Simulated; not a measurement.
# What each rung costs, and what it gives

The pair of C2H4 (SMILES C=C, atoms 1–6) and CH3F (SMILES CF, atoms 7–11), both closed shells, in one local arrangement (a lower one may exist), relaxed at PBE0-D4/def2-TZVP:

```xyz
11
angstrom
C -0.5218 -0.7332 -1.5077
C 0.2536 0.3219 -1.7000
H -0.1154 -1.7379 -1.4614
H -1.5965 -0.6373 -1.3942
H -0.1536 1.3260 -1.7519
H 1.3275 0.2252 -1.8194
C 0.1564 0.2393 1.8677
F 0.2631 0.4177 3.2300
H 0.9891 0.7435 1.3729
H -0.7887 0.6632 1.5227
H 0.1863 -0.8285 1.6415
```

Interaction energies are counterpoise-corrected; the time is that of the whole pair.

Basis: as named in each row; cores frozen in the correlated methods. B3LYP uses VWN-RPA correlation. Extrapolation: Hartree–Fock as exp(−7.88 √X), correlation as X^−2.97.

Times are rough, for one single point on 4 threads of a shared host (Intel Xeon Platinum 8488C).

The estimate by CCSD(T) at an estimated basis limit (MP2 extrapolated from triple and quadruple zeta, plus CCSD(T) − MP2 in triple zeta) is -0.055 eV.

```json
{"method": "HF", "basis": "STO-3G", "time (s)": "under 1", "interaction energy (eV)": "0.024", "method less estimate": "0.079"}
{"method": "PBE-D4", "basis": "STO-3G", "time (s)": "under 1", "interaction energy (eV)": "-0.027", "method less estimate": "0.028"}
{"method": "SPW92", "basis": "def2-SVP", "time (s)": "under 1", "interaction energy (eV)": "-0.075", "method less estimate": "-0.020"}
{"method": "B3LYP-D4", "basis": "6-31G", "time (s)": "under 1", "interaction energy (eV)": "-0.056", "method less estimate": "-0.001"}
{"method": "PBE-D4", "basis": "def2-SVP", "time (s)": "under 1", "interaction energy (eV)": "-0.060", "method less estimate": "-0.004"}
{"method": "PBE0-D4", "basis": "def2-SVP", "time (s)": "under 1", "interaction energy (eV)": "-0.056", "method less estimate": "-0.001"}
{"method": "PBE-D4", "basis": "def2-TZVPPD", "time (s)": "1", "interaction energy (eV)": "-0.063", "method less estimate": "-0.008"}
{"method": "revPBE-D4", "basis": "def2-TZVPPD", "time (s)": "1", "interaction energy (eV)": "-0.051", "method less estimate": "0.004"}
{"method": "wB97M-V", "basis": "def2-SVP", "time (s)": "2", "interaction energy (eV)": "-0.047", "method less estimate": "0.009"}
{"method": "BLYP-D4", "basis": "def2-TZVPPD", "time (s)": "2", "interaction energy (eV)": "-0.045", "method less estimate": "0.010"}
{"method": "B3LYP-D4", "basis": "def2-TZVPPD", "time (s)": "2", "interaction energy (eV)": "-0.051", "method less estimate": "0.004"}
{"method": "PBE0-D4", "basis": "def2-TZVPPD", "time (s)": "2", "interaction energy (eV)": "-0.059", "method less estimate": "-0.003"}
{"method": "HSE06-D4", "basis": "def2-TZVPPD", "time (s)": "2", "interaction energy (eV)": "-0.058", "method less estimate": "-0.003"}
{"method": "CCSD(T)", "basis": "def2-SVP", "time (s)": "2", "interaction energy (eV)": "-0.020", "method less estimate": "0.036"}
{"method": "r2SCAN-D4", "basis": "def2-TZVPPD", "time (s)": "2", "interaction energy (eV)": "-0.058", "method less estimate": "-0.003"}
{"method": "wB97X-V", "basis": "def2-TZVPPD", "time (s)": "4", "interaction energy (eV)": "-0.056", "method less estimate": "0.000"}
{"method": "B2PLYP", "basis": "def2-TZVPPD", "time (s)": "4", "interaction energy (eV)": "-0.021", "method less estimate": "0.035"}
{"method": "B97M-V", "basis": "def2-TZVPPD", "time (s)": "5", "interaction energy (eV)": "-0.055", "method less estimate": "0.001"}
{"method": "wB97M-V", "basis": "def2-TZVPPD", "time (s)": "6", "interaction energy (eV)": "-0.055", "method less estimate": "0.001"}
{"method": "MP2", "basis": "def2-QZVPPD", "time (s)": "21", "interaction energy (eV)": "-0.056", "method less estimate": "0.000"}
{"method": "CCSD(T)", "basis": "def2-TZVPPD", "time (s)": "93", "interaction energy (eV)": "-0.049", "method less estimate": "0.006"}
```

T1 diagnostic: at most 0.011.
